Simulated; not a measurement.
Consider the formal hydrolysis of a C–C bond: `N#CC=C=O` + H₂O → `O=C=CO` + `C#N`.

Program: an electronic-structure code. Geometries: PBE0-D4/def2-TZVP. ΔE: electronic, gas phase. CCSD(T)/CBS is the MP2 limit (def2-TZVPP, def2-QZVPP) plus CCSD(T) − MP2 in def2-TZVPP, frozen cores. This one scheme is used for every species. Functionals use def2-TZVPP. One conformer a species, not always the lowest.

`N#CC=C=O`:

Cartesian coordinates in Å:
```
N -0.391 1.565 -1.721
C -0.127 0.701 -1.004
C 0.207 -0.369 -0.150
C -0.079 -0.329 1.140
O -0.318 -0.316 2.261
H 0.708 -1.253 -0.526
```

H₂O:

Cartesian coordinates in Å:
```
O -0.285 -0.216 0.154
H -0.374 0.595 -0.352
H 0.659 -0.379 0.198
```

`O=C=CO`:

```xyz
6

O    -0.135   -0.575   -2.165
C     0.021   -0.178   -1.087
C     0.216    0.292    0.128
O    -0.744    0.126    1.106
H     1.093    0.902    0.310
H    -0.452   -0.565    1.708
```

`C#N`:

Z-matrix (Å, degrees):
```
C
N 1 1.146
H 1 1.069 2 180.0
```

```csv
species,PBE0 energy (Eh)
`N#CC=C=O`,-244.65493
H₂O,-76.38081
`O=C=CO`,-227.64405
`C#N`,-93.34574
```

Task: Work out ΔE.

Result: ΔE = (-227.64405) + (-93.34574) − (-244.65493) − (-76.38081) = 0.04595 Eh = +120.6 kJ/mol. CCSD(T)/CBS gives +116.9 kJ/mol.

Largest T1 diagnostic among the species: 0.017.

In def2-TZVPP, CCSD(T) changes the Hartree–Fock value by +3.7 kJ/mol (the triples alone add +1.5 kJ/mol) and MP2 changes it by +18.2 kJ/mol. Leaving LDA and LC-ωPBE aside and taking each functional with its dispersion term where it has one, the values, not all of them listed here, spread over 13.0 kJ/mol, from ωB97X-V to r2SCAN0-D4. LDA lies +3.5 kJ/mol from PBE without D4. At CCSD(T), def2-SVP lies −14.1 kJ/mol from the extrapolated value and def2-TZVPP −2.8 kJ/mol.

Wall times of runs on species here (3 to 6 atoms): PBE0-D4/def2-TZVPP single point (4 runs), 0.2 to 1.5 s each; LC-wPBE/def2-TZVPP single point (2 runs), 1.1 to 1.4 s each; PBE0-D4/def2-TZVP relaxation (4 runs), 0.8 to 16 s each; PBE0-D4/def2-TZVP vibrational analysis (4 runs), 0.8 to 45 s each. They ran on 2 to 4 threads of Arm Neoverse V1 (where recorded). Some hosts were shared, and the program was a development build.
